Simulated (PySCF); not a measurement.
One ligand Y is varied and pulled off as a radical: Hf(F)3–Y. Isolated molecules, 0 K electronic values unless said otherwise. One relaxed conformer stands for each flexible species; it need not be the lowest. Multiplicities are imposed; where one is given, others were not computed. Strings in code marks are SMILES.

Computed with TPSSh-D3(BJ)/def2-TZVP // PBE-D3(BJ)/def2-SVP in PySCF 2.14.0. 

```csv
species,mean distance from the central atom to its bonded neighbours (Å),charge on the central atom (Mulliken) (e)
Y = Cl ([Hf(F)3(Cl)]),2.022,1.60
Y = F,1.915,1.70
Y = OH ([Hf(F)3(OH)]),1.922,___
Y = CH3 ([Hf(F)3(CH3)]),___,1.51
Y = OCH3 ([Hf(F)3(OCH3)]),1.924,1.66
free radical OH (`[OH]`),–,–
free radical NH2 (`[NH2]`),–,–
free radical CH3,–,–
```

### Question
Some entries are withheld; supply them.

### Answer

- Y = OH ([Hf(F)3(OH)]), charge on the central atom (Mulliken) (e): 1.69
- Y = CH3 ([Hf(F)3(CH3)]), mean distance from the central atom to its bonded neighbours (Å): 1.991
